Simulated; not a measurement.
The input, for the program:

```yaml
crystal:
  periodic: [false, false, false]
  atoms:
    - {symbol: B, position_ang: [0.000000, 0.000000, 1.812047]}
    - {symbol: C, position_ang: [0.000000, 0.000000, -1.222852]}
    - {symbol: H, position_ang: [0.000000, -1.840011, -2.432055]}
    - {symbol: H, position_ang: [0.000000, 1.840011, -2.432055]}
basis:
  gaussian: {orbitals: 6-31G}
magnetization: {spin_polarized: true, initial_magnetization: 3}
hamiltonian: {xc: {name: r2SCANh}}
```

```sh
$ dft run in.yaml --threads 1 --pin off --events-out ev --progress --plain --max-ram 2393MiB
```

Log:

```
317 factors; integrals over basis functions are off by at most 2.1e-4 eV
mean field evaluation 1: about -1723.3932 eV, gradient 1.4e1 eV
mean field evaluation 2: about -1585.3378 eV, gradient 7.7e1 eV
mean field evaluation 4: about -1723.9682 eV, gradient 1.7e1 eV
mean field evaluation 8: about -1727.3312 eV, gradient 8.1e-1 eV
mean field evaluation 16: about -1727.3802 eV, gradient 2.6e-3 eV
mean field evaluation 32: about -1726.5110 eV, gradient 1.2e-2 eV
mean field evaluation 64: about -1726.3647 eV, gradient 4.2e0 eV
mean field evaluation 96: about -1727.4873 eV, gradient 1.3e0 eV
mean field -1727.55551606 eV, -63.4864942361 hartree, gradient 6.0e-6 eV, S^2 4.360418; 17 other end points of the search recorded, 0 dependent functions left out
reference -1727.55552440 eV, -63.4864945424 hartree; 8, 5 occupied and 14, 17 virtual orbitals, 317 factors
Total energy: -1727.55552440 eV, -63.4864945424 hartree
```

Ran on 1 thread of Arm Neoverse V1, shared host: 6 s wall, 0.1 GiB peak host memory.
